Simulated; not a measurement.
in.yaml

```yaml
crystal:
  periodic: [false, false, false]
  atoms:
    - {symbol: Si, position_ang: [0.000000, 0.139300, 1.693106]}
    - {symbol: As, position_ang: [0.000000, -0.062043, -0.642439]}
    - {symbol: H, position_ang: [0.000000, -1.165176, 2.425283]}
    - {symbol: H, position_ang: [1.102624, 0.947723, -0.924517]}
    - {symbol: H, position_ang: [-1.102625, 0.947723, -0.924517]}
basis:
  gaussian: {orbitals: def2-SVPD}
magnetization: {spin_polarized: false}
correlation: {method: mp2, electrons: outside_noble_gas}
```

```sh
$ dft run in.yaml --threads 1 --pin off --events-out ev --progress --plain --max-ram 2393MiB
```

Output:

```
829 factors; integrals over basis functions are off by at most 1.2e-3 eV
mean field evaluation 1: about -68692.4142 eV, gradient 1.1e1 eV
mean field evaluation 2: about -68692.4302 eV, gradient 1.1e1 eV
mean field evaluation 4: about -68693.1873 eV, gradient 1.3e0 eV
mean field evaluation 8: about -68693.2030 eV, gradient 3.3e-4 eV
mean field -68693.20298548 eV, -2524.4286477910 hartree, gradient 6.1e-6 eV, S^2 0.000000; 0 other end points of the search recorded, 0 dependent functions left out; unrestricted orbitals would lower it
mean field evaluation 16: about -68693.5839 eV, gradient 2.5e-2 eV
19 core orbitals not correlated: weight in the atoms' cores, before any rotation towards them, 1.000 or more for the frozen orbitals, at most 0.000 for the correlated occupied ones
reference -68693.20298548 eV, -2524.4286477910 hartree; 6, 6 occupied and 61, 61 virtual orbitals, 829 factors
second order -5.53417900 eV of doubles, -0.00000000 eV of singles
Total energy: -68698.73716448 eV, -2524.6320251180 hartree
```

Ran on 1 thread of Intel Xeon, shared host: 3.6 s wall, 0.21 GiB peak host memory.
